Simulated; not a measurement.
A geometry optimisation was started from the structure below. LiH, multiplicity 3.

```xyz
2

Li     0.3722     0.1020    -0.5640
H     -0.3722    -0.1020     0.5640
```
Charge 0, spin multiplicity 3.

Question: Where does a relaxation with r2SCAN/def2-TZVP, unrestricted as run take it?

Answer: After 15 energy evaluations the energy has fallen by 29.7 kcal/mol and it ends as separated Li + H (closest contact Li1···H2 5.8 Å), SMILES [H].[Li]. Against the intended bonding: No longer counted as bonds: Li1–H2 (1.37 → 5.83 Å). The end point (C∞v): shallow minimum of a very loose contact (lowest mode 13 cm⁻¹).

Final geometry:
```xyz
2

Li     1.5868     0.4349    -2.4046
H     -1.5868    -0.4349     2.4046
```

At this level the state lies 54.5 kcal/mol above the end found at multiplicity 1. At the end point <S²> = 2.00. Which piece holds the spin is not read from the run. Distances between the pieces and their soft modes are only loosely converged. Bonds are judged by distance (1.2 times the sum of covalent radii, 1.32 for bridging hydrogen, 1.5 where pieces are held stiffly; atoms across a flat four-ring of two O, N, S or halogen bridges, and doubly bridged s-block atoms, are not joined).
